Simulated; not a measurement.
Pulling on the Si1–O2 bond in SiO (multiplicity 1 held). Energies count from the point at 1.513 Å.


```json
[
 {"level": "R-HF/cc-pV(D+d)Z", "energy at R = 6.053 Å (eV)": "9.463", "cost": "-"},
 {"level": "U-HF/cc-pV(D+d)Z", "energy at R = 6.053 Å (eV)": "4.297", "cost": "-"},
 {"level": "R-MP2/cc-pV(D+d)Z", "energy at R = 6.053 Å (eV)": "12.137", "cost": "-"},
 {"level": "U-MP2/cc-pV(D+d)Z", "energy at R = 6.053 Å (eV)": "7.707", "cost": "-"},
 {"level": "R-SCS-MP2/cc-pV(D+d)Z", "energy at R = 6.053 Å (eV)": "11.623", "cost": "-"},
 {"level": "U-SCS-MP2/cc-pV(D+d)Z", "energy at R = 6.053 Å (eV)": "7.497", "cost": "-"},
 {"level": "CASSCF(10,8)/cc-pV(D+d)Z", "energy at R = 6.053 Å (eV)": "7.521", "cost": "-"},
 {"level": "SC-NEVPT2 on CASSCF(10,8)/cc-pV(D+d)Z", "energy at R = 6.053 Å (eV)": "7.244", "cost": "-"},
 {"level": "FIC-NEVPT4(SD) on CASSCF(10,8)/cc-pV(D+d)Z", "energy at R = 6.053 Å (eV)": "7.096", "cost": "×1"},
 {"level": "FIC-MRCISD on CASSCF(10,8)/cc-pV(D+d)Z", "energy at R = 6.053 Å (eV)": "7.232", "cost": "-"},
 {"level": "FIC-MRCISD+Q on CASSCF(10,8)/cc-pV(D+d)Z", "energy at R = 6.053 Å (eV)": "7.170", "cost": "×1"}
]
```

The rows run from 4.297 (U-HF/cc-pV(D+d)Z) to 12.137 eV (R-MP2/cc-pV(D+d)Z).

R- and RO- levels are restricted; in cc, def2 and unpolarised 6-31G sets they are followed outwards from rest. Unrestricted levels (U-) break spin symmetry where that is lower. Active spaces are followed from rest. Levels need not reach the same state.

Correlated levels freeze the cores.

Doubts at one or more of the structures used: a restricted determinant that unrestricted orbitals would lower (R-HF/cc-pV(D+d)Z, R-MP2/cc-pV(D+d)Z, R-SCS-MP2/cc-pV(D+d)Z); a spin-contaminated determinant (U-HF/cc-pV(D+d)Z, U-MP2/cc-pV(D+d)Z, U-SCS-MP2/cc-pV(D+d)Z).

The values were computed with an electronic-structure code. Each number belongs to the level named beside it.

Costs are rough ratios of core time to FIC-NEVPT4(SD) on CASSCF(10,8)/cc-pV(D+d)Z (about 2.9 s over the structures, on one shared machine); a dash marks a level with no comparable run of its own.
